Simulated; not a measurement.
A geometry optimisation was started from the structure below. [hydrogen isocyanide]+ (intended: bonds C1–N2, N2–H3), bond N2-H3 stretched by 1.4 A.

```xyz
3

C      1.5488     0.2659     0.0000
N      0.4073     0.0700     0.0000
H     -1.9560    -0.3359     0.0000
```
Charge +1, spin multiplicity 2.

Task: Where does a relaxation with frozen-core MP2/def2-TZVP, unrestricted as run take it?

Result: After 10 energy evaluations the energy has fallen by 617.4 kJ/mol and the intended bonds are there. Against the start: Newly counted as bonds: N2–H3 (2.40 → 1.02 Å). The end point (C∞v): minimum.

Final geometry:
Bonds (Å): C1–N2 1.110, N2–H3 1.018; angles (°): C1–N2–H3 180.0.

<S²> of the reference determinant is 0.97 against 0.75 for a pure state. Bonds are judged by distance (1.2 times the sum of covalent radii, 1.32 for bridging hydrogen, 1.5 where pieces are held stiffly; atoms across a flat four-ring of two O, N, S or halogen bridges, and doubly bridged s-block atoms, are not joined).
